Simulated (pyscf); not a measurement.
H₂P–O–GaH₂ (SMILES P[O][GaH2]) + H₂ (SMILES [H][H]) → HO–PH₂ (SMILES OP) + GaH₃ (SMILES [GaH3]), a four-centre exchange (singlet surface; Ga–O, H–H broken, H–O, Ga–H formed). Single points on ωB97X-D3(BJ)/def2-SVP structures (PySCF, gas phase). Energies in kcal/mol from the separated reactants.

Small-basis levels: PySCF, no dispersion term, spherical d functions. 

**Question.** Quick HF/STO-3G single points give ΔE‡ = 40.8 kcal/mol and ΔE = +19.3 kcal/mol. What does ωB97M-D3(BJ)/def2-TZVP give, and how far is the quick result from it?

**Answer.** ωB97M-D3(BJ)/def2-TZVP gives ΔE‡ = 22.3 kcal/mol and ΔE = +12.9 kcal/mol. HF/STO-3G lies 18.6 kcal/mol over it in the barrier and 6.5 kcal/mol over it in the reaction energy, so on this step it does not hold to within 3.0 kcal/mol. ωB97M-D3(BJ)/def2-TZVP has limits of its own. On the product side the descent ends in an adduct with a Ga–O contact, 15.6 kcal/mol under the separated species and 22.5 kcal/mol under the saddle at ωB97X-D3(BJ)/def2-TZVP. What is counted as broken (Ga–O) persists as a longer contact in the product adduct; parting that adduct is a step of its own. At the saddle there is also a short Ga–H contact that neither side keeps. H₂P–O–GaH₂ lies 12.3 kcal/mol over its isomer HO–GaH–PH₂ (electronic energy, ωB97M-D3(BJ)/def2-TZVP). One saddle was located; it need not be the lowest between these sides. In the def2 sets elements up to Kr have no core potential.
